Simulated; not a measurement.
**HMgS: rigid scan of one bond length from a Python script**

How does the energy of HMgS change as one bond is stretched? Aim: a rigid scan of one bond length, for HMgS, run from a script. SMILES: [Mg][SH].

Program: an electronic-structure code, driven from Python. Level of theory: CCSD(T)/6-31G*. These are calculated values, not measurements.

**1. The system**

Bond lengths: Mg1–S2 2.492 Å, S2–H3 1.411 Å. Angles: Mg1–S2–H3 94.3°.

The script holds or builds the structure itself.

**2. The script**

scan_hmgs.py reads:

```python
# -*- coding: utf-8 -*-
"""Stretching a bond of HMgS, the rest held rigid."""

import dft as az
import matplotlib.pyplot as plt
import numpy as np


def main():
    geometry_ang = [
        ("Mg", [1.477, -0.6239, 0.7321]),
        ("S", [-0.7153, -0.4228, -0.4345]),
        ("H", [-0.7726, 0.982, -0.3109]),
    ]
    molecule = az.Crystal.molecule()
    for symbol, xyz in geometry_ang:
        molecule = molecule.atom(symbol, xyz)

    symbols = [site.symbol for site in molecule.cartesian_sites]
    start = np.array([site.position_ang for site in molecule.cartesian_sites])
    axis = (start[0] - start[1]) / np.linalg.norm(start[0] - start[1])
    moving = [0]
    lengths, energies = [2.193, 2.292, 2.392, 2.492, 2.591, 2.691, 2.79, 2.94], []
    for length in lengths:
        xyz = start.copy()
        xyz[moving] += (length - np.linalg.norm(start[0] - start[1])) * axis
        point = az.Crystal.molecule()
        for symbol, place in zip(symbols, xyz):
            point = point.atom(symbol, place.tolist())
        base = point.calculation().basis(gaussian="6-31G*").correlation("ccsd_t").spin("collinear", total=1)
        data = base.run().report
        energies.append(data["free_energy_ev"])
        print(f"r = {length:6.3f} A  E = {energies[-1]:.5f} eV  <S^2> = {abs(data['mean_field']['state']['spin_squared']):.3f}")

    # quartic fit about the minimum
    fit = np.polynomial.Polynomial.fit(lengths, np.array(energies) - min(energies), 4).convert()
    roots = [r.real for r in fit.deriv().roots() if abs(r.imag) < 1e-9 and fit.deriv(2)(r.real) > 0]
    r_e = min(roots, key=lambda r: abs(r - lengths[int(np.argmin(energies))]))
    print(f"minimum of the fit at {r_e:.4f} A, force constant {fit.deriv(2)(r_e):.2f} eV/A^2")
    plt.figure(figsize=(4.5, 3))
    plt.plot(lengths, np.array(energies) - min(energies), "o-")
    plt.xlabel("bond length (A)")
    plt.ylabel("E - E(min) (eV)")
    plt.tight_layout()
    plt.savefig("scan.png", dpi=100)


if __name__ == "__main__":
    main()
```

**3. The input behind the calls**

The engine receives this input (first run):

```yaml
crystal:
  periodic: [false, false, false]
  atoms:
    - { symbol: Mg, position_ang: [1.2143457654400043, -0.5998066886055672, 0.5923324362369699] }
    - { symbol: S, position_ang: [-0.7153, -0.4228, -0.4345] }
    - { symbol: H, position_ang: [-0.7726, 0.982, -0.3109] }
basis:
  gaussian:
    orbitals: "6-31G*"
magnetization:
  spin_polarized: true
  initial_magnetization: 1.0
correlation:
  method: ccsd_t
```

**4. Launch**

Command:

```sh
python scan_hmgs.py
```

Log:

```text
r =  2.193 A  E = -16269.15218 eV  <S^2> = 0.752
r =  2.292 A  E = -16269.24489 eV  <S^2> = 0.753
r =  2.392 A  E = -16269.23171 eV  <S^2> = 0.753
r =  2.492 A  E = -16269.14626 eV  <S^2> = 0.755
r =  2.591 A  E = -16269.01554 eV  <S^2> = 0.757
r =  2.691 A  E = -16268.85544 eV  <S^2> = 0.760
r =  2.790 A  E = -16268.68275 eV  <S^2> = 0.766
r =  2.940 A  E = -16268.41645 eV  <S^2> = 0.786
minimum of the fit at 2.3273 A, force constant 9.29 eV/A^2
```

Run time: 15 s. Hardware: 1 thread of Intel Xeon 6975P-C (Granite Rapids), shared host; peak memory 0.22 GiB.

**5. What changed from run to run**

The engine's inputs for some of the other runs:

Run 3, against run 1:

```diff
@@ -4 +4 @@
-    - { symbol: Mg, position_ang: [1.2143457654400043, -0.5998066886055672, 0.5923324362369699] }
+    - { symbol: Mg, position_ang: [1.3894481399600958, -0.6158688550590591, 0.68551057340576] }
```

Run 4, against run 1:

```diff
@@ -4 +4 @@
-    - { symbol: Mg, position_ang: [1.2143457654400043, -0.5998066886055672, 0.5923324362369699] }
+    - { symbol: Mg, position_ang: [1.4774392829350163, -0.6239402954879495, 0.7323337579126898] }
```

Run 7, against run 1:

```diff
@@ -4 +4 @@
-    - { symbol: Mg, position_ang: [1.2143457654400043, -0.5998066886055672, 0.5923324362369699] }
+    - { symbol: Mg, position_ang: [1.7396528890002791, -0.647993187966043, 0.8718668477433406] }
```

**6. Run by run**

The 8 runs, in the order started:

```
run  distance (Å)  energy from run 2 (eV)  <S²>  iterations in all  CPU time (s)
  1          2.19                  0.0927  0.75                 92           1.3
  2          2.29                  0.0000  0.75                 95           1.3
  3          2.39                  0.0132  0.75                105           1.1
  4          2.49                  0.0986  0.75                103           1.2
  5          2.59                  0.2293  0.76                102           1.2
  6          2.69                  0.3894  0.76                 94           1.3
  7          2.79                  0.5621  0.77                488             3
  8          2.94                  0.8284  0.79                370           3.3
```

**7. What came out**

| quantity | value |
| --- | --- |
| bond length at the fit's minimum | 2.3273 Å |
| runs compared | 8 |
| range of energy | 0.828 eV |
| lowest point, distance (Å) | 2.29 |

The curve has its lowest point inside the range, at 2.29. The ends stand 0.0927 and 0.828 eV above it. The distance scanned is the script's pair 1, 0. Caveats:
- The rest of the molecule is held rigid at a force-field or estimated start geometry, and the basis set is modest; single-reference methods fail as a bond breaks.
- The species is open-shell (spin multiplicity 2).
